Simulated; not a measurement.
Nudged elastic band run: H$_{9}$NSi$_{2}$

The input (input.yaml):

```yaml
crystal:
  periodic: [false, false, false]
  atoms:
    - { symbol: Si, position_ang: [-0.136151, 0.408812, 0.071588] }
    - { symbol: "N", position_ang: [-0.140765, -0.152297, 1.717315] }
    - { symbol: H, position_ang: [-1.042195, -0.304324, 2.177433] }
    - { symbol: H, position_ang: [0.527407, 0.266086, 2.370015] }
    - { symbol: Si, position_ang: [2.004729, 0.129969, -0.794368] }
    - { symbol: H, position_ang: [2.373683, -1.31956, -0.927007] }
    - { symbol: H, position_ang: [2.100027, 0.775255, -2.150067] }
    - { symbol: H, position_ang: [3.023289, 0.791465, 0.095929] }
    - { symbol: H, position_ang: [-0.557203, 1.846449, -0.152252] }
    - { symbol: H, position_ang: [-1.123157, -0.441799, -0.678056] }
    - { symbol: H, position_ang: [1.773685, -2.524405, 1.758472] }
    - { symbol: H, position_ang: [1.221652, -1.977851, 1.732797] }
basis:
  gaussian: { orbitals: "6-31G*" }
hamiltonian:
  xc: lda
neb:
  order_check: false
  images: 9
  f_tol: 0.03
  max_iterations: 60
  final_atoms:
    - { symbol: Si, position_ang: [-0.34369899, -0.4308592, -0.48138314] }
    - { symbol: "N", position_ang: [0.97110965, -0.3342805, 2.05986333] }
    - { symbol: H, position_ang: [0.29401897, 0.31407497, 2.48027249] }
    - { symbol: H, position_ang: [1.88932431, -0.13178638, 2.47451427] }
    - { symbol: Si, position_ang: [1.88976226, 0.16384886, -0.53728011] }
    - { symbol: H, position_ang: [2.77284592, -0.9372654, -0.01991156] }
    - { symbol: H, position_ang: [2.36647965, 0.44364353, -1.94615864] }
    - { symbol: H, position_ang: [2.15533626, 1.42443816, 0.2376636] }
    - { symbol: H, position_ang: [-1.14733486, 0.54493137, 0.33531354] }
    - { symbol: H, position_ang: [-0.99889255, -0.47383833, -1.84128423] }
    - { symbol: H, position_ang: [-0.52970865, -1.80102972, 0.11216123] }
    - { symbol: H, position_ang: [0.70575903, -1.28407735, 2.34802822] }
  initial_path:
    images:
      - { positions_ang: [[-0.136151, 0.408812, 0.071588], [-0.140765, -0.152297, 1.717315], [-1.042195, -0.304324, 2.177433], [0.527407, 0.266086, 2.370015], [2.004729, 0.129969, -0.794368], [2.373683, -1.31956, -0.927007], [2.100027, 0.775255, -2.150067], [3.023289, 0.791465, 0.095929], [-0.557203, 1.846449, -0.152252], [-1.123157, -0.441799, -0.678056], [1.773685, -2.524405, 1.758472], [1.221652, -1.977851, 1.732797]] }
      - { positions_ang: [[-0.10595047, 0.34070884, 0.05925845], [-0.11394534, -0.13814466, 1.80878288], [-1.01384572, -0.31297334, 2.27767644], [0.59724639, 0.2351309, 2.44162733], [2.02645442, 0.10830956, -0.77820079], [2.40062784, -1.32753507, -0.93644769], [2.12437766, 0.77995639, -2.10899363], [3.01698617, 0.75216727, 0.13715067], [-0.56823549, 1.74140062, -0.20119382], [-1.04295762, -0.56410026, -0.65492586], [1.5914786, -2.30010995, 1.50135591], [1.11276455, -1.81701029, 1.67570911]] }
      - { positions_ang: [[-0.07574994, 0.27260569, 0.0469289], [-0.08712568, -0.12399232, 1.90025077], [-0.98549645, -0.32162268, 2.37791988], [0.66708578, 0.20417581, 2.51323965], [2.04817984, 0.08665012, -0.76203357], [2.42757269, -1.33551015, -0.94588839], [2.14872833, 0.78465777, -2.06792026], [3.01068335, 0.71286953, 0.17837234], [-0.57926798, 1.63635224, -0.25013565], [-0.96275823, -0.68640152, -0.63179572], [1.4092722, -2.07581491, 1.24423982], [1.00387709, -1.65616959, 1.61862123]] }
      - { positions_ang: [[-0.04554941, 0.20450253, 0.03459935], [-0.06030602, -0.10983998, 1.99171865], [-0.95714717, -0.33027202, 2.47816332], [0.73692517, 0.17322071, 2.58485198], [2.06990526, 0.06499068, -0.74586636], [2.45451753, -1.34348522, -0.95532908], [2.17307899, 0.78935916, -2.02684689], [3.00438052, 0.6735718, 0.21959401], [-0.59030047, 1.53130386, -0.29907747], [-0.88255885, -0.80870278, -0.60866558], [1.2270658, -1.85151986, 0.98712373], [0.89498964, -1.49532888, 1.56153334]] }
      - { positions_ang: [[-0.01534888, 0.13639937, 0.02226979], [-0.03348636, -0.09568764, 2.08318654], [-0.92879789, -0.33892136, 2.57840676], [0.80676456, 0.14226561, 2.65646431], [2.09163068, 0.04333124, -0.72969914], [2.48146238, -1.35146029, -0.96476977], [2.19742965, 0.79406054, -1.98577352], [2.9980777, 0.63427407, 0.26081568], [-0.60133296, 1.42625549, -0.34801929], [-0.80235946, -0.93100404, -0.58553545], [1.04485941, -1.62722481, 0.73000764], [0.78610219, -1.33448818, 1.50444545]] }
      - { positions_ang: [[0.01485165, 0.06829622, 0.00994024], [-0.0066667, -0.0815353, 2.17465442], [-0.90044861, -0.34757069, 2.6786502], [0.87660395, 0.11131051, 2.72807663], [2.11335609, 0.0216718, -0.71353193], [2.50840722, -1.35943537, -0.97421047], [2.22178031, 0.79876193, -1.94470015], [2.99177487, 0.59497633, 0.30203735], [-0.61236544, 1.32120711, -0.39696111], [-0.72216008, -1.0533053, -0.56240531], [0.86265301, -1.40292977, 0.47289155], [0.67721474, -1.17364747, 1.44735756]] }
      - { positions_ang: [[-0.05685848, -0.03153487, -0.08832443], [0.18888857, -0.13208434, 2.1516962], [-0.6615551, -0.21524156, 2.63897466], [1.07914802, 0.06269114, 2.67736416], [2.06863733, 0.05010721, -0.67828156], [2.56129496, -1.27500137, -0.78335069], [2.25072018, 0.72773825, -1.94499184], [2.82448715, 0.7608687, 0.2891626], [-0.71935933, 1.16595196, -0.25050618], [-0.77750657, -0.93741191, -0.81818109], [0.58418068, -1.48254976, 0.40074549], [0.6829236, -1.19573345, 1.62749169]] }
      - { positions_ang: [[-0.12856861, -0.13136595, -0.18658911], [0.38444384, -0.18263338, 2.12873799], [-0.42266158, -0.08291243, 2.59929911], [1.2816921, 0.01407176, 2.62665169], [2.02391856, 0.07854262, -0.6430312], [2.6141827, -1.19056738, -0.5924909], [2.27966005, 0.65671457, -1.94528354], [2.65719943, 0.92676106, 0.27628785], [-0.82635321, 1.01069681, -0.10405125], [-0.83285307, -0.82151852, -1.07395688], [0.30570834, -1.56216975, 0.32859942], [0.68863245, -1.21781942, 1.80762583]] }
      - { positions_ang: [[-0.20027873, -0.23119703, -0.28485379], [0.57999911, -0.23318242, 2.10577977], [-0.18376806, 0.0494167, 2.55962357], [1.48423617, -0.03454762, 2.57593921], [1.97919979, 0.10697803, -0.60778084], [2.66707044, -1.10613339, -0.40163112], [2.30859992, 0.58569089, -1.94557524], [2.4899117, 1.09265343, 0.2634131], [-0.93334709, 0.85544167, 0.04240368], [-0.88819956, -0.70562512, -1.32973266], [0.02723601, -1.64178974, 0.25645336], [0.69434131, -1.2399054, 1.98775996]] }
      - { positions_ang: [[-0.27198886, -0.33102812, -0.38311847], [0.77555438, -0.28373146, 2.08282155], [0.05512546, 0.18174583, 2.51994803], [1.68678024, -0.083167, 2.52522674], [1.93448102, 0.13541345, -0.57253047], [2.71995818, -1.02169939, -0.21077134], [2.33753978, 0.51466721, -1.94586694], [2.32262398, 1.2585458, 0.25053835], [-1.04034098, 0.70018652, 0.18885861], [-0.94354606, -0.58973173, -1.58550844], [-0.25123632, -1.72140973, 0.18430729], [0.70005017, -1.26199138, 2.16789409]] }
      - { positions_ang: [[-0.34369899, -0.4308592, -0.48138314], [0.97110965, -0.3342805, 2.05986333], [0.29401897, 0.31407497, 2.48027249], [1.88932431, -0.13178638, 2.47451427], [1.88976226, 0.16384886, -0.53728011], [2.77284592, -0.9372654, -0.01991156], [2.36647965, 0.44364353, -1.94615864], [2.15533626, 1.42443816, 0.2376636], [-1.14733486, 0.54493137, 0.33531354], [-0.99889255, -0.47383833, -1.84128423], [-0.52970865, -1.80102972, 0.11216123], [0.70575903, -1.28407735, 2.34802822]] }
```

Run as:

```bash
$ dft run input.yaml --threads 1 --pin off --max-ram 2048MiB --backend cpu --events-out ev --progress --plain --runs-dir out
```

Output, in part (warnings, iteration lines, the closing report on the highest movable image, with atoms numbered from 0):

```
NEB end point (image 0): max|allowed force component| = 2.650e-2 eV/Å (the criterion of neb.relax_end_points is 1.000e-2)
NEB end point (image 10): max|allowed force component| = 7.167e-3 eV/Å (the criterion of neb.relax_end_points is 1.000e-2)
NEB iter   1: max|band force component| = 6.419e0 eV/Å  barrier→ = 3.3334 eV  barrier← = 3.4508 eV  Δτ_max = 0.2000 Å  (278 SCF iters)
NEB iter   2: max|band force component| = 2.058e0 eV/Å  barrier→ = 1.9171 eV  barrier← = 2.0345 eV  Δτ_max = 0.2000 Å  (235 SCF iters)
NEB iter   3: max|band force component| = 2.657e0 eV/Å  barrier→ = 1.7424 eV  barrier← = 1.8598 eV  Δτ_max = 0.1003 Å  (238 SCF iters)
NEB iter   4: max|band force component| = 6.447e-1 eV/Å  barrier→ = 1.6853 eV  barrier← = 1.8027 eV  Δτ_max = 0.2000 Å  (238 SCF iters)
NEB iter   5: max|band force component| = 9.301e-1 eV/Å  barrier→ = 1.4167 eV  barrier← = 1.5341 eV  Δτ_max = 0.1000 Å  (240 SCF iters)
NEB iter   6: max|band force component| = 1.318e0 eV/Å  barrier→ = 1.2425 eV  barrier← = 1.3599 eV  Δτ_max = 0.0503 Å  (241 SCF iters)
NEB iter   7: max|band force component| = 7.920e-1 eV/Å  barrier→ = 1.1495 eV  barrier← = 1.2669 eV  Δτ_max = 0.0501 Å  (239 SCF iters)
NEB iter   8: max|band force component| = 5.734e-1 eV/Å  barrier→ = 1.0664 eV  barrier← = 1.1838 eV  Δτ_max = 0.0999 Å  (239 SCF iters)
NEB iter   9: max|band force component| = 8.486e-1 eV/Å  barrier→ = 1.2451 eV  barrier← = 1.3625 eV  CI = image 4  Δτ_max = 0.1003 Å  (237 SCF iters)
NEB iter  10: max|band force component| = 7.345e-1 eV/Å  barrier→ = 1.3044 eV  barrier← = 1.4218 eV  CI = image 4  Δτ_max = 0.2000 Å  (240 SCF iters)
NEB iter  11: max|band force component| = 7.208e-1 eV/Å  barrier→ = 1.4163 eV  barrier← = 1.5337 eV  CI = image 4  Δτ_max = 0.2000 Å  (235 SCF iters)
NEB iter  12: max|band force component| = 4.497e-1 eV/Å  barrier→ = 1.4287 eV  barrier← = 1.5461 eV  CI = image 4  Δτ_max = 0.0805 Å  (233 SCF iters)
NEB iter  13: max|band force component| = 3.132e-1 eV/Å  barrier→ = 1.3927 eV  barrier← = 1.5101 eV  CI = image 4  Δτ_max = 0.1958 Å  (235 SCF iters)
NEB iter  14: max|band force component| = 4.549e-1 eV/Å  barrier→ = 1.3743 eV  barrier← = 1.4917 eV  CI = image 4  Δτ_max = 0.0982 Å  (235 SCF iters)
NEB iter  15: max|band force component| = 2.032e-1 eV/Å  barrier→ = 1.3697 eV  barrier← = 1.4871 eV  CI = image 4  Δτ_max = 0.0722 Å  (236 SCF iters)
NEB iter  16: max|band force component| = 1.701e-1 eV/Å  barrier→ = 1.3664 eV  barrier← = 1.4837 eV  CI = image 4  Δτ_max = 0.0541 Å  (246 SCF iters)
NEB iter  17: max|band force component| = 1.290e-1 eV/Å  barrier→ = 1.3628 eV  barrier← = 1.4802 eV  CI = image 4  Δτ_max = 0.0494 Å  (243 SCF iters)
NEB iter  18: max|band force component| = 8.273e-2 eV/Å  barrier→ = 1.3596 eV  barrier← = 1.4770 eV  CI = image 4  Δτ_max = 0.0570 Å  (243 SCF iters)
NEB iter  19: max|band force component| = 1.461e-1 eV/Å  barrier→ = 1.3578 eV  barrier← = 1.4752 eV  CI = image 4  Δτ_max = 0.0285 Å  (240 SCF iters)
NEB iter  20: max|band force component| = 1.285e-1 eV/Å  barrier→ = 1.3564 eV  barrier← = 1.4738 eV  CI = image 4  Δτ_max = 0.0285 Å  (235 SCF iters)
NEB iter  21: max|band force component| = 9.215e-2 eV/Å  barrier→ = 1.3552 eV  barrier← = 1.4726 eV  CI = image 4  Δτ_max = 0.0285 Å  (235 SCF iters)
NEB iter  22: max|band force component| = 1.068e-1 eV/Å  barrier→ = 1.3544 eV  barrier← = 1.4718 eV  CI = image 4  Δτ_max = 0.0143 Å  (235 SCF iters)
NEB iter  23: max|band force component| = 7.670e-2 eV/Å  barrier→ = 1.3540 eV  barrier← = 1.4714 eV  CI = image 4  Δτ_max = 0.0143 Å  (219 SCF iters)
NEB iter  24: max|band force component| = 4.261e-2 eV/Å  barrier→ = 1.3536 eV  barrier← = 1.4710 eV  CI = image 4  Δτ_max = 0.0143 Å  (209 SCF iters)
NEB iter  25: max|band force component| = 3.058e-2 eV/Å  barrier→ = 1.3533 eV  barrier← = 1.4707 eV  CI = image 4  Δτ_max = 0.0142 Å  (217 SCF iters)
NEB iter  26: max|band force component| = 4.292e-2 eV/Å  barrier→ = 1.3531 eV  barrier← = 1.4705 eV  CI = image 4  Δτ_max = 0.0143 Å  (209 SCF iters)
NEB iter  27: max|band force component| = 2.806e-2 eV/Å  barrier→ = 1.3529 eV  barrier← = 1.4703 eV  CI = image 4  Δτ_max = 0.0127 Å  (208 SCF iters)
NEB iter  28: max|band force component| = 3.713e-2 eV/Å  barrier→ = 1.3527 eV  barrier← = 1.4701 eV  CI = image 4  Δτ_max = 0.0142 Å  (28 SCF iters)
NEB iter  29: max|band force component| = 2.538e-2 eV/Å  barrier→ = 1.3526 eV  barrier← = 1.4700 eV  CI = image 4  Δτ_max = 0.0063 Å  (399 SCF iters)
NEB iter  30: max|band force component| = 2.646e-2 eV/Å  barrier→ = 1.3526 eV  barrier← = 1.4700 eV  CI = image 4  Δτ_max = 0.0000 Å  (46 SCF iters)
Total energy: -17310.82522081 eV, -636.1610931659 hartree
Atom 0 at     0.090429    -0.111127     0.107334 Å, force    -0.004551     0.001009     0.002659 eV/Å
Atom 1 at    -0.017607    -0.162276     1.991740 Å, force    -0.003954     0.023432     0.006202 eV/Å
Atom 2 at    -0.966675    -0.285543     2.377230 Å, force    -0.000372    -0.001517     0.000434 eV/Å
Atom 3 at     0.466404     0.599977     2.491694 Å, force    -0.004237     0.003473     0.001929 eV/Å
Atom 4 at     2.191662     0.031257    -0.826828 Å, force     0.001742    -0.001765     0.000532 eV/Å
Atom 5 at     2.514558    -1.272603    -1.492605 Å, force     0.000972     0.000430    -0.000664 eV/Å
Atom 6 at     2.418550     1.154401    -1.812176 Å, force    -0.000304     0.000129     0.001071 eV/Å
Atom 7 at     3.158307     0.248994     0.306393 Å, force    -0.002033    -0.000754     0.000051 eV/Å
Atom 8 at    -0.631071     1.233322    -0.017689 Å, force     0.000180    -0.001913     0.001300 eV/Å
Atom 9 at    -0.874861    -1.088406    -0.487392 Å, force     0.000580     0.000618    -0.000789 eV/Å
Atom 10 at     1.058435    -1.688606     0.792018 Å, force     0.008657    -0.014760    -0.011601 eV/Å
Atom 11 at     0.616870    -1.161588     1.792081 Å, force     0.003322    -0.008383    -0.001124 eV/Å
Dipole moment:    -0.335851     0.290852     0.639780 e Å
```

The run converged. The band force fell under the threshold earlier too, but the program's further tests of the path sent the band on. A vibrational analysis at the climbing image gives one clearly imaginary mode, 1079i cm⁻¹: a first-order saddle point. The orbitals stay closed-shell, which can raise the energy where a bond breaks towards radicals; this wasn't checked here.

Final band (atoms are numbered from 1 in the order of the input):

```
image  path coordinate (Å)  energy (eV)  Si1–N2 (Å)  H11–H12 (Å)  Si1–H11 (Å)
    0                 0.00         0.00        1.74         0.78         3.89
    1                 0.76         0.01        1.74         0.78         3.61
    2                 1.52         0.04        1.74         0.78         3.21
    3                 2.29         0.35        1.76         0.81         2.52
    4                 3.05         1.35        1.89         1.21         1.97
    5                 4.20         0.63        2.19         1.97         1.56
    6                 5.35         0.05        2.52         2.49         1.50
    7                 6.50        -0.06        2.60         2.93         1.50
    8                 7.65        -0.09        2.68         3.11         1.50
    9                 8.80        -0.12        2.81         2.91         1.50
   10                 9.95        -0.12        2.86         2.61         1.50
```

Run time: 7.1 min on 1 thread of Arm Neoverse V1, with other jobs on the host, peak memory 0.12 GiB.
